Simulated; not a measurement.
Isomers of C₆H₁₁ (doublet), relaxed with PBE0-D4/def2-SVP; total energies from the program at PBE-QIDH/def2-TZVP.

| isomer | description | energy (Eh) |
| --- | --- | --- |
| A | point group Cs; 6 × C–C 1.49 to 1.53 Å; 11 × C–H 1.09 to 1.11 Å | -234.96129 |
| B | point group not assigned; 6 × C–C 1.49 to 1.54 Å; 11 × C–H 1.09 to 1.11 Å | -234.95827 |
| C | point group not assigned; 6 × C–C 1.49 to 1.54 Å; 11 × C–H 1.09 to 1.11 Å | -234.95717 |
| D | point group not assigned; 6 × C–C 1.49 to 1.54 Å; 11 × C–H 1.09 to 1.11 Å | -234.95427 |
| E | point group not assigned; 6 × C–C 1.48 to 1.57 Å; 11 × C–H 1.09 to 1.10 Å | -234.92020 |

Correlated methods freeze 6 core orbitals.

The isomers come from a short search, and lower ones may exist.

Problem. Work out the relative energies (1 Eh = 2625.5 kJ/mol) and the Boltzmann populations at 500 K from electronic energies alone (R = 8.314 J/mol/K).

Solution. ΔE: A 0.0, B 7.9, C 10.8, D 18.4, E 107.9 kJ/mol. RT = 4.16 kJ/mol. Factors exp(−ΔE/RT): A 1, B 0.15, C 0.0746, D 0.012, E 5.44e-12; sum 1.237. Populations: A 80.9 %, B 12.1 %, C 6.0 %, D 1.0 %, E 0.0 %. Zero-point energy, vibrational entropy and symmetry numbers are left out and can shift these; an error of 4 kJ/mol changes a ratio by a factor of 2.6. Over the other density-functional and correlated levels in def2 sets, the gap between A and B ranges from 6 to 12 kJ/mol.

Time and hardware: 5 timed runs behind this (inputs of 17 atoms) took 15 to 30 s of wall time each (median 18 s), on 4 threads of Arm Neoverse V1. Launch command: `dft run in.yaml --threads 4 --pin off --events-out ev --progress --plain --max-ram 4787MiB`. The hosts were shared, so the times are rough. The program was a development build.
